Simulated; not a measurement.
Basis-set series for C5H8, SMILES `C=C/C=C\C`. The species carries charge 0 and has multiplicity 1. The geometry is a stationary point of PBE0-D4/def2-TZVP. It is one conformer, not always the lowest.

```csv
functional,basis,functions,energy (Eh),HOMO (eV),LUMO (eV)
PBE0-D4,def2-TZVPP,267,-195.14028,-6.48,-0.67
PBE0-D4,def2-QZVPP,525,-195.15113,-6.50,-0.71
ωB97M-V,def2-TZVPP,267,-195.27262,-8.57,1.38
ωB97M-V,def2-QZVPP,525,-195.28305,-8.58,1.30
```

Task: Give the rows for def2-SVP. (An estimate is asked.)

Result: Computed: 
```json
{"functional": "PBE0-D4", "basis": "def2-SVP", "functions": "110", "energy (Eh)": "-194.92883", "HOMO (eV)": "-6.42", "LUMO (eV)": "-0.52"}
{"functional": "ωB97M-V", "basis": "def2-SVP", "functions": "110", "energy (Eh)": "-195.04834", "HOMO (eV)": "-8.50", "LUMO (eV)": "1.59"}
```

Positive LUMOs are unbound and depend on the basis.

Wall times of runs on this molecule (13 atoms): PBE0-D4/def2-SVP single point, 0.85 s; PBE0-D4/def2-TZVP vibrational analysis, 2.2 min. They ran on 4 threads of Arm Neoverse V2. The hosts were shared with other jobs. The program was a development build.
